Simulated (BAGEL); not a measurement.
# BH3 (SMILES B): NEVPT2(6,7)/def2-TZVPPD (density fitting with qzvpp-jkfit)

Aim: the energy change on altering one bond length of BH3 at NEVPT2(6,7)/def2-TZVPPD (density fitting with qzvpp-jkfit), from 2 runs. 

The calculation is run with BAGEL 1.2.2.

## Step 1: Starting point

BH3: 4 atoms, total charge 0, spin state singlet. As SMILES, `B`. The coordinates come from a PBE0-D4/def2-TZVP relaxation.

Bond lengths: B1–H2 1.193 Å, B1–H3 1.193 Å, B1–H4 1.193 Å. Angles: H2–B1–H3 120.0°, H2–B1–H4 120.0°, H3–B1–H4 120.0°.

## Step 2: A single-point energy at NEVPT2(6,7)/def2-TZVPPD (density fitting with qzvpp-jkfit)

Input file nevpt2.json:

```json
{ "bagel" : [

{
  "title" : "molecule",
  "basis" : "def2-tzvppd.json",
  "df_basis" : "qzvpp-jkfit",
  "angstrom" : true,
  "geometry" : [
    { "atom" : "B", "xyz" : [       0.013900,      -0.015100,      -0.005100 ] },
    { "atom" : "H", "xyz" : [       0.982200,       0.381700,       0.568800 ] },
    { "atom" : "H", "xyz" : [      -0.276200,      -1.171800,       0.043000 ] },
    { "atom" : "H", "xyz" : [      -0.664400,       0.744900,      -0.626900 ] }
  ]
},

{ "title" : "hf" },

{ "title" : "nevpt2", "nstate" : 1, "nact" : 7, "nclosed" : 1, "maxiter" : 200, "natocc" : true, "ncore" : 1 }

]}
```

The basis set def2-TZVPPD is read from a file made from the Basis Set Exchange's data (not shown).

Launch:

```
$ BAGEL_NUM_THREADS=1 BAGEL nevpt2.json > nevpt2.out
```

The program printed:

```text
* using 1 threads per process

  ===============================================================
  ===============================================================

  *** Geometry ***

  { "atom" : "B", "xyz" : [      0.026267,     -0.028535,     -0.009638 ] },
  { "atom" : "H", "xyz" : [      1.856089,      0.721308,      1.074876 ] },
  { "atom" : "H", "xyz" : [     -0.521942,     -2.214381,      0.081258 ] },
  { "atom" : "H", "xyz" : [     -1.255534,      1.407657,     -1.184669 ] },

  Number of auxiliary basis functions:      129

  Since a DF basis is specified, we compute 2- and 3-index integrals:
    o Being stored without compression. Storage requirement is 0.008 GB

  Number of basis functions:       88
  Number of electrons      :        8

    * METHOD: MOLECULE                             0.03

  *** RHF ***

  === Nuclear Repulsion ===
     7.4188382348

      * DIIS with orbital gradients will be used.

  === RHF iteration (def2-tzvppd.json) ===
      0        -26.37638860          0.01190640           0.01
      1        -26.39895368          0.00296657           0.01
      2        -26.40064843          0.00022388           0.01
      3        -26.40065968          0.00004319           0.01
      4        -26.40066012          0.00000619           0.01
      5        -26.40066012          0.00000063           0.01
      6        -26.40066012          0.00000009           0.01
      7        -26.40066012          0.00000001           0.01
    * SCF iteration converged.

    * Permanent dipole moment:
           (   -0.000026,     0.000014,     0.000069) a.u.

    * METHOD: HF                                   0.09

    * freezing 1 orbital
  ---------------------------
      CASSCF calculation
  ---------------------------

    * nstate   :      1
    * nclosed  :      1
    * nact     :      7
    * nvirt    :     80
  === CASSCF iteration (def2-tzvppd.json) ===

    * Using the second-order algorithm

      0  0       -26.40225644     3.35e-04      0.01

      1  0       -26.41262416     1.36e-03      0.06

      2  0       -26.43654228     1.45e-03      0.07

      3  0       -26.44847697     7.42e-04      0.07

      4  0       -26.45010481     2.58e-04      0.14

      5  0       -26.45025772     7.40e-05      0.11

      6  0       -26.45027622     2.51e-05      0.10

      7  0       -26.45027870     9.22e-06      0.08

      8  0       -26.45027906     3.91e-06      0.10

      9  0       -26.45027922     4.44e-06      0.09

     10  0       -26.45027982     9.68e-06      0.09

     11  0       -26.45028282     2.16e-05      0.08

     12  0       -26.45029715     4.64e-05      0.09

     13  0       -26.45035554     8.93e-05      0.08

     14  0       -26.45052029     1.35e-04      0.08

     15  0       -26.45076797     1.49e-04      0.08

     16  0       -26.45114748     2.31e-04      0.08

     17  0       -26.45241103     3.59e-04      0.07

     18  0       -26.45333968     1.85e-04      0.08

     19  0       -26.45344369     6.58e-05      0.08

     20  0       -26.45345093     2.19e-05      0.09

     21  0       -26.45345151     7.00e-06      0.10

     22  0       -26.45345156     2.23e-06      0.09

     23  0       -26.45345156     7.86e-07      0.10

     24  0       -26.45345156     5.02e-07      0.10

     25  0       -26.45345156     5.66e-07      0.10

     26  0       -26.45345156     6.98e-07      0.08

     27  0       -26.45345156     8.66e-07      0.07

     28  0       -26.45345157     1.07e-06      0.07

     29  0       -26.45345157     1.33e-06      0.07

     30  0       -26.45345157     1.65e-06      0.08

     31  0       -26.45345158     2.05e-06      0.10

     32  0       -26.45345158     2.55e-06      0.09

     33  0       -26.45345160     3.16e-06      0.07

     34  0       -26.45345161     3.92e-06      0.07

     35  0       -26.45345164     4.86e-06      0.07

     36  0       -26.45345168     6.03e-06      0.08

     37  0       -26.45345175     7.48e-06      0.08

     38  0       -26.45345185     9.28e-06      0.08

     39  0       -26.45345201     1.15e-05      0.07

     40  0       -26.45345225     1.43e-05      0.07

     41  0       -26.45345262     1.77e-05      0.08

     42  0       -26.45345319     2.20e-05      0.08

     43  0       -26.45345408     2.72e-05      0.08

     44  0       -26.45345546     3.38e-05      0.08

     45  0       -26.45345760     4.18e-05      0.08

     46  0       -26.45346096     5.18e-05      0.10

     47  0       -26.45346627     6.41e-05      0.11

     48  0       -26.45347482     7.92e-05      0.09

     49  0       -26.45348886     9.73e-05      0.09

     50  0       -26.45351272     1.18e-04      0.09

     51  0       -26.45355517     1.41e-04      0.10

     52  0       -26.45363475     1.60e-04      0.10

     53  0       -26.45378627     1.67e-04      0.09

     54  0       -26.45402942     1.91e-04      0.11

     55  0       -26.45424071     2.26e-04      0.10

     56  0       -26.45429824     1.08e-04      0.11

     57  0       -26.45430336     2.83e-05      0.11

     58  0       -26.45430422     1.00e-05      0.10

     59  0       -26.45430442     4.45e-06      0.11

     60  0       -26.45430446     2.19e-06      0.11

     61  0       -26.45430448     1.11e-06      0.12

     62  0       -26.45430448     5.66e-07      0.11

     63  0       -26.45430448     2.87e-07      0.12

     64  0       -26.45430448     1.44e-07      0.12

     65  0       -26.45430448     7.22e-08      0.11

     66  0       -26.45430448     3.61e-08      0.09

     67  0       -26.45430448     1.80e-08      0.10

     68  0       -26.45430448     8.91e-09      0.09

    * Second-order optimization converged. *

     guess   0:   closed 111....              open .......

  === FCI iteration ===

      0  0       -26.40015137     8.90e-03      0.00
      1  0       -26.45211285     2.15e-03      0.00
      2  0       -26.45423270     4.20e-04      0.00
      3  0       -26.45430229     7.06e-05      0.00
      4  0       -26.45430441     1.16e-05      0.00
      5  0       -26.45430448     2.66e-06      0.00
      6  0       -26.45430448     5.75e-07      0.00
      7  0       -26.45430448     9.50e-08      0.00
      8  0       -26.45430448     1.64e-08      0.00
      9  0       -26.45430448     3.07e-09      0.00
     10  0       -26.45430448     5.67e-10      0.00
     11  0       -26.45430448     1.03e-10      0.00
     12  0 *     -26.45430448     1.78e-11      0.00

     * ci vector, state   0, <S^2> = 0.0000
       222....     0.9846864210
       22...2.    -0.0635308689
       2.2.2..    -0.0579490650
       22....2    -0.0531861869

  === DF-NEVPT2 calculation ===

    * 3-index integral transformation done
    * assembly done

      NEVPT2 correlation energy:   -0.0590538664      0.04

          (+0)      0.0000000000
          (+0)'     0.0000000000
          (+1)      0.0000000000
          (+1)'     0.0000000000
          (+2)      0.0000000000
          (-1)      0.0000000000
          (-1)'    -0.0137163123
          (-2)     -0.0453375541

      NEVPT2 total energy:        -26.5133583454

    * METHOD: NEVPT2                               7.52

  ===============================================================
```

Wall time 8.1 s (1 thread of Intel Xeon Platinum 8488C (Sapphire Rapids), shared host); peak memory 0.21 GiB.

## Step 3: The distorted shape at the same level

Input file input.json:

```json
{ "bagel" : [

{
  "title" : "molecule",
  "basis" : "def2-tzvppd.json",
  "df_basis" : "qzvpp-jkfit",
  "angstrom" : true,
  "geometry" : [
    { "atom" : "B", "xyz" : [    0.158940,    0.563211,   -0.029148 ] },
    { "atom" : "H", "xyz" : [    1.127240,    0.960011,    0.544752 ] },
    { "atom" : "H", "xyz" : [   -0.276200,   -1.171800,    0.043000 ] },
    { "atom" : "H", "xyz" : [   -0.519360,    1.323211,   -0.650948 ] }
  ]
},
{ "title" : "hf" },
{ "title" : "nevpt2", "nstate" : 1, "nact" : 7, "nclosed" : 1, "maxiter" : 200, "natocc" : true, "ncore" : 1 }

]}
```

The basis set def2-TZVPPD is read from a file made from the Basis Set Exchange's data (not shown).

Launch:

```
$ BAGEL_NUM_THREADS=1 BAGEL input.json > input.out
```

The program printed:

```text
* using 1 threads per process

  ===============================================================
  ===============================================================

  *** Geometry ***

  { "atom" : "B", "xyz" : [      0.300353,      1.064315,     -0.055082 ] },
  { "atom" : "H", "xyz" : [      2.130175,      1.814158,      1.029432 ] },
  { "atom" : "H", "xyz" : [     -0.521942,     -2.214381,      0.081258 ] },
  { "atom" : "H", "xyz" : [     -0.981448,      2.500506,     -1.230113 ] },

  Number of auxiliary basis functions:      129

  Since a DF basis is specified, we compute 2- and 3-index integrals:
    o Being stored without compression. Storage requirement is 0.008 GB

  Number of basis functions:       88
  Number of electrons      :        8

    * METHOD: MOLECULE                             0.03

  *** RHF ***

  === Nuclear Repulsion ===
     6.5748026544

      * DIIS with orbital gradients will be used.

  === RHF iteration (def2-tzvppd.json) ===
      0        -26.29923973          0.01031746           0.00
      1        -26.32437394          0.00298692           0.00
      2        -26.32672114          0.00029134           0.01
      3        -26.32674684          0.00006746           0.01
      4        -26.32674852          0.00000694           0.01
      5        -26.32674854          0.00000137           0.01
      6        -26.32674854          0.00000027           0.01
      7        -26.32674854          0.00000004           0.01
      8        -26.32674854          0.00000001           0.01
    * SCF iteration converged.

    * Permanent dipole moment:
           (   -0.113643,    -0.453065,     0.018886) a.u.

    * METHOD: HF                                   0.08

    * freezing 1 orbital
  ---------------------------
      CASSCF calculation
  ---------------------------

    * nstate   :      1
    * nclosed  :      1
    * nact     :      7
    * nvirt    :     80
  === CASSCF iteration (def2-tzvppd.json) ===

    * Using the second-order algorithm

      0  0       -26.33157531     8.92e-04      0.01

      1  0       -26.35691581     3.05e-03      0.06

      2  0       -26.37165216     1.46e-03      0.06

      3  0       -26.38968803     1.23e-03      0.06

      4  0       -26.39259405     3.58e-04      0.07

      5  0       -26.39280273     1.14e-04      0.10

      6  0       -26.39282660     4.18e-05      0.09

      7  0       -26.39282964     1.57e-05      0.08

      8  0       -26.39283013     7.26e-06      0.08

      9  0       -26.39283102     1.30e-05      0.08

     10  0       -26.39283836     3.82e-05      0.08

     11  0       -26.39290196     1.11e-04      0.08

     12  0       -26.39336689     2.78e-04      0.07

     13  0       -26.39471919     3.28e-04      0.08

     14  0       -26.39528157     1.42e-04      0.09

     15  0       -26.39533386     5.05e-05      0.07

     16  0       -26.39533790     1.71e-05      0.07

     17  0       -26.39533826     5.64e-06      0.09

     18  0       -26.39533830     1.84e-06      0.10

     19  0       -26.39533830     6.03e-07      0.10

     20  0       -26.39533830     2.11e-07      0.10

     21  0       -26.39533830     1.02e-07      0.10

     22  0       -26.39533830     7.95e-08      0.11

     23  0       -26.39533830     7.27e-08      0.10

     24  0       -26.39533830     6.81e-08      0.09

     25  0       -26.39533830     6.39e-08      0.08

     26  0       -26.39533830     6.00e-08      0.09

     27  0       -26.39533830     5.64e-08      0.09

     28  0       -26.39533830     5.29e-08      0.11

     29  0       -26.39533830     4.97e-08      0.09

     30  0       -26.39533830     4.66e-08      0.08

     31  0       -26.39533830     4.38e-08      0.09

     32  0       -26.39533830     4.11e-08      0.07

     33  0       -26.39533830     3.86e-08      0.08

     34  0       -26.39533830     3.62e-08      0.08

     35  0       -26.39533830     3.40e-08      0.07

     36  0       -26.39533830     3.19e-08      0.06

     37  0       -26.39533830     3.00e-08      0.07

     38  0       -26.39533830     2.82e-08      0.07

     39  0       -26.39533830     2.64e-08      0.08

     40  0       -26.39533830     2.48e-08      0.07

     41  0       -26.39533830     2.33e-08      0.06

     42  0       -26.39533830     2.19e-08      0.06

     43  0       -26.39533830     2.05e-08      0.07

     44  0       -26.39533830     1.93e-08      0.08

     45  0       -26.39533830     1.81e-08      0.07

     46  0       -26.39533830     1.70e-08      0.08

     47  0       -26.39533830     1.60e-08      0.07

     48  0       -26.39533830     1.50e-08      0.06

     49  0       -26.39533830     1.41e-08      0.06

     50  0       -26.39533830     1.32e-08      0.07

     51  0       -26.39533830     1.24e-08      0.08

     52  0       -26.39533830     1.17e-08      0.06

     53  0       -26.39533830     1.10e-08      0.08

     54  0       -26.39533830     1.03e-08      0.07

     55  0       -26.39533830     9.69e-09      0.07

    * Second-order optimization converged. *

     guess   0:   closed 111....              open .......

  === FCI iteration ===

      0  0       -26.32526984     8.66e-03      0.00
      1  0       -26.39075057     2.77e-03      0.00
      2  0       -26.39507881     7.08e-04      0.00
      3  0       -26.39532630     1.44e-04      0.00
      4  0       -26.39533772     3.16e-05      0.00
      5  0       -26.39533828     5.96e-06      0.00
      6  0       -26.39533830     1.19e-06      0.00
      7  0       -26.39533830     2.19e-07      0.00
      8  0       -26.39533830     4.41e-08      0.00
      9  0       -26.39533830     8.10e-09      0.00
     10  0       -26.39533830     1.33e-09      0.00
     11  0       -26.39533830     2.75e-10      0.00
     12  0 *     -26.39533830     6.66e-11      0.00

     * ci vector, state   0, <S^2> = -0.0000
       222....     0.9694144295
       22.2...    -0.1894821636
       2.2..2.    -0.0789696775
       .22.2..    -0.0771747970
       2.2...2    -0.0665778308

  === DF-NEVPT2 calculation ===

    * 3-index integral transformation done
    * assembly done

      NEVPT2 correlation energy:   -0.0531362909      0.04

          (+0)      0.0000000000
          (+0)'     0.0000000000
          (+1)      0.0000000000
          (+1)'     0.0000000000
          (+2)      0.0000000000
          (-1)      0.0000000000
          (-1)'    -0.0152352965
          (-2)     -0.0379009943

      NEVPT2 total energy:        -26.4484745929

    * METHOD: NEVPT2                               5.68

  ===============================================================
```

It took 6 s on 1 thread of Intel Xeon Platinum 8488C (Sapphire Rapids), shared host; peak memory 0.21 GiB.

## Step 4: Results

Level: NEVPT2(6,7)/def2-TZVPPD (density fitting with qzvpp-jkfit), 1 core orbital frozen.

| quantity | value |
| --- | --- |
| first shape: total energy | -26.51336 Eh |
| distorted shape: total energy | -26.44847 Eh |
| energy change with the B1–H3 bond stretched from 1.193 to 1.790 Å | 1.766 eV |

**Reading.** With the B1–H3 bond stretched from 1.193 to 1.790 Å the energy rises by 1.77 eV (41 kcal/mol). The first shape isn't relaxed at this level, so the change isn't measured from a minimum. 
